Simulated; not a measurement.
The cluster C₄⁺, relaxed as a doublet with UKS r2SCAN-D4/def2-TZVP, starting from the GFN2-xTB geometry. Force threshold 0.02 eV/Å.

The charge 1 doublet is spin-contaminated (final ⟨S²⟩ up to 1.95, 0.75 for a pure state). Another isomer (doublet) lies 0.74 eV lower at PBE0-D4/def2-TZVP; other spin states weren't run for this one.

Start:

```tsv
atom	x (Å)	y (Å)	z (Å)
C1	0.491	0.878	1.592
C2	-0.177	-0.322	-0.583
C3	0.176	0.322	0.583
C4	-0.489	-0.878	-1.593
```

(1) Estimate the energy that the relaxation releases and the steps that it takes.

(2) Does the start keep its bonding and symmetry?

(3) Predict the relaxed structure.

Results:

(1) 19.4 kcal/mol, in 6 steps; 49 s on 4 threads of Arm Neoverse V1 on a shared host. No frequencies were taken in this run, so the end may be a saddle point.

(2) By distances, no bond broke or formed. The bond that changes most is C2–C3, from 1.38 to 1.31 Å (atoms count from 1). Point group D∞h at the start, D∞h at the end, both within 0.05 Å.

(3) 
Cartesian coordinates in Å:
```
C 0.496 0.884 1.603
C -0.170 -0.305 -0.552
C 0.167 0.310 0.560
C -0.493 -0.889 -1.612
```
Bond lengths: 3 × C–C 1.24 to 1.31 Å.
